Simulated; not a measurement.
Species: C₃H₈O₃Si, charge 0, multiplicity 1. SMILES: C(=C)C[Si](O)(O)O
Coordinates optimised at B3LYP-D3(BJ)/def2-TZVP:
```xyz
15

C      2.5558    -1.0669    -0.8924
C      1.7230    -1.0606     0.1450
C      1.0880     0.1573     0.7374
Si    -0.6742     0.3275     0.1385
O     -1.4710    -0.9516     0.7831
O     -0.7030     0.3722    -1.5075
O     -1.4214     1.7058     0.6239
H      2.8871    -0.1462    -1.3605
H      2.9501    -1.9907    -1.2948
H      1.4233    -2.0085     0.5825
H      1.0802     0.1065     1.8292
H      1.6330     1.0597     0.4479
H     -2.4255    -0.9881     0.6794
H     -0.1114    -0.2402    -1.9560
H     -1.4360     2.4333    -0.0031
```
Charge 0, spin multiplicity 1.


Quantity: enthalpy of formation at 298 K (from the atomisation energy, B3LYP-D3(BJ)/def2-TZVP harmonic zero-point and thermal terms from the program, and the atoms' enthalpies of formation in the G2/97 table, which holds older values for B and Si; no spin-orbit terms, and no core term in the frozen-core levels), in eV. Cores are frozen in the correlated levels unless marked. Open shells are spin-unrestricted. No spin-orbit coupling. Non-relativistic. The coupled-cluster limit lacks core correlation, which all-electron functionals hold. Basis-set limits of correlation are two-point, X^-3; Hartree-Fock from the larger set.

| level | program | enthalpy of formation at 298 K (eV) | minus last row |
|---|---|---|---|
| BLYP-D4/def2-TZVPD | unnamed code + dftd4 | -9.61 | 0.49 |
| B3LYP-D3(BJ)/def2-TZVPD | unnamed code + dftd3 | -9.62 | 0.48 |
| PBE0-D3(BJ)/def2-TZVP | unnamed code + dftd3 | -9.61 | 0.49 |
| PBE0-D3(BJ)/def2-TZVPD | unnamed code + dftd3 | -9.65 | 0.45 |
| PBE0/def2-TZVP | unnamed code | -9.30 | 0.80 |
| CAM-B3LYP-D3(BJ)/def2-TZVPD | unnamed code + dftd3 | -9.98 | 0.12 |
| wB97M-V/def2-TZVPD | unnamed code | -9.95 | 0.15 |
| B2GP-PLYP/def2-TZVPD | unnamed code | -8.87 | 1.23 |
| CCSD(T)/STO-3G | unnamed code | -2.88 | 7.22 |
| CCSD(T)/CBS(cc-pV(T+d)Z,cc-pV(Q+d)Z) | unnamed code | -10.10 | 0.00 |
